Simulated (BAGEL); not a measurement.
# SiHCl (SMILES [SiH]Cl) at HF/3-21G (density fitting with cc-pvqz-jkfit)

What is the energy change on altering one bond length of SiHCl at HF/3-21G (density fitting with cc-pvqz-jkfit)? 

The calculation is run with BAGEL 1.2.2.

2 further runs of the same task are left out: 2 set aside as unsound or not needed.

### 1 The molecule

The species is SiHCl (3 atoms), meant as a singlet with charge 0. SMILES: `[SiH]Cl`. Geometry: relaxed at PBE0-D4/def2-TZVP.

Bond lengths: Si1–Cl2 2.077 Å, Si1–H3 1.529 Å. Angles: Cl2–Si1–H3 94.7°.

### 2 A single-point energy at HF/3-21G (density fitting with cc-pvqz-jkfit)

Input file job.json:

```json
{ "bagel" : [

{
  "title" : "molecule",
  "basis" : "3-21g",
  "df_basis" : "cc-pvqz-jkfit",
  "angstrom" : true,
  "geometry" : [
    { "atom" : "Si", "xyz" : [   -0.548300,    0.570970,   -0.233910 ] },
    { "atom" : "Cl", "xyz" : [    1.275420,    0.352820,    0.736230 ] },
    { "atom" : "H", "xyz" : [   -0.727130,   -0.923790,   -0.502320 ] }
  ]
},
{ "title" : "hf" },
{ "title" : "print", "file" : "orbitals.molden", "orbitals" : true }

]}
```

Run with:

```bash
$ BAGEL_NUM_THREADS=1 BAGEL job.json > job.out
```

The program printed:

```text
* using 1 threads per process

  ===============================================================
  ===============================================================

  *** Geometry ***

  { "atom" : "Si", "xyz" : [     -1.036137,      1.078977,     -0.442026 ] },
  { "atom" : "Cl", "xyz" : [      2.410194,      0.666733,      1.391273 ] },
  { "atom" : "H", "xyz" : [     -1.374077,     -1.745710,     -0.949247 ] },

  Number of auxiliary basis functions:      347

  Since a DF basis is specified, we compute 2- and 3-index integrals:
    o Being stored without compression. Storage requirement is 0.002 GB

  Number of basis functions:       28
  Number of electrons      :       32

    * METHOD: MOLECULE                             0.06

  *** RHF ***

  === Nuclear Repulsion ===
    68.8355159980

      * DIIS with orbital gradients will be used.

  === RHF iteration (3-21g) ===
      0       -745.23216826          0.01221274           0.01
      1       -745.26093226          0.00504961           0.01
      2       -745.26512017          0.00075526           0.01
      3       -745.26536110          0.00019150           0.01
      4       -745.26537747          0.00006157           0.01
      5       -745.26537901          0.00001336           0.01
      6       -745.26537908          0.00000303           0.01
      7       -745.26537908          0.00000048           0.01
      8       -745.26537908          0.00000012           0.01
      9       -745.26537908          0.00000004           0.01
     10       -745.26537908          0.00000001           0.01
    * SCF iteration converged.

    * Permanent dipole moment:
           (    0.844596,     0.113990,     0.473863) a.u.

    * METHOD: HF                                   0.17

    * METHOD: PRINT                                0.00

  ===============================================================
```

Run time: 1.9 s. Hardware: 1 thread of Intel Xeon 6975P-C (Granite Rapids), shared host; peak memory 0.14 GiB.

### 3 The distorted shape

Input file input.json:

```json
{ "bagel" : [

{
  "title" : "molecule",
  "basis" : "3-21g",
  "df_basis" : "cc-pvqz-jkfit",
  "angstrom" : "true",
  "geometry" : [
    { "atom" : "Si", "xyz" : [   -1.095375,    0.636410,   -0.524930 ] },
    { "atom" : "Cl", "xyz" : [    1.275420,    0.352820,    0.736230 ] },
    { "atom" : "H", "xyz" : [   -1.274205,   -0.858350,   -0.793340 ] }
  ]
},
{
  "title" : "hf"
},
{
  "title" : "print",
  "file" : "orbitals.molden",
  "orbitals" : "true"
}

]}
```

Run with:

```bash
$ BAGEL_NUM_THREADS=1 BAGEL input.json > input.out
```

The program printed:

```text
* using 1 threads per process

  ===============================================================
  ===============================================================

  *** Geometry ***

  { "atom" : "Si", "xyz" : [     -2.069959,      1.202641,     -0.991974 ] },
  { "atom" : "Cl", "xyz" : [      2.410194,      0.666733,      1.391273 ] },
  { "atom" : "H", "xyz" : [     -2.407898,     -1.622046,     -1.499195 ] },

  Number of auxiliary basis functions:      347

  Since a DF basis is specified, we compute 2- and 3-index integrals:
    o Being stored without compression. Storage requirement is 0.002 GB

  Number of basis functions:       28
  Number of electrons      :       32

    * METHOD: MOLECULE                             0.05

  *** RHF ***

  === Nuclear Repulsion ===
    54.2877100931

      * DIIS with orbital gradients will be used.

  === RHF iteration (3-21g) ===
      0       -745.17352381          0.01734273           0.01
      1       -745.23043348          0.00945864           0.01
      2       -745.24625258          0.00128509           0.01
      3       -745.24693197          0.00044996           0.01
      4       -745.24702133          0.00016396           0.01
      5       -745.24703351          0.00002643           0.01
      6       -745.24703383          0.00000728           0.01
      7       -745.24703385          0.00000163           0.01
      8       -745.24703385          0.00000041           0.01
      9       -745.24703385          0.00000016           0.01
     10       -745.24703385          0.00000004           0.01
     11       -745.24703385          0.00000002           0.01
     12       -745.24703385          0.00000001           0.01
    * SCF iteration converged.

    * Permanent dipole moment:
           (    2.128360,    -0.004929,     1.160729) a.u.

    * METHOD: HF                                   0.20

    * METHOD: PRINT                                0.00

  ===============================================================
```

It took 1.9 s on 1 thread of Intel Xeon 6975P-C (Granite Rapids), shared host; peak memory 0.14 GiB.

### 4 Results

Level: HF/3-21G (density fitting with cc-pvqz-jkfit).

| quantity | value |
| --- | --- |
| first shape: total energy | -745.26538 Eh |
| first shape: dipole moment | 2.48 D |
| first shape: HOMO energy | -9.74 eV |
| first shape: LUMO energy | -0.20 eV |
| first shape: HOMO–LUMO gap | 9.53 eV |
| distorted shape: total energy | -745.24703 Eh |
| distorted shape: dipole moment | 6.16 D |
| distorted shape: HOMO energy | -10.39 eV |
| distorted shape: LUMO energy | -1.20 eV |
| distorted shape: HOMO–LUMO gap | 9.19 eV |
| energy change with the Si1–Cl2 bond stretched from 2.077 to 2.700 Å | 0.499 eV |

With the Si1–Cl2 bond stretched from 2.077 to 2.700 Å the energy rises by 0.50 eV (48.2 kJ/mol). The first shape isn't relaxed at this level, so the change isn't measured from a minimum.
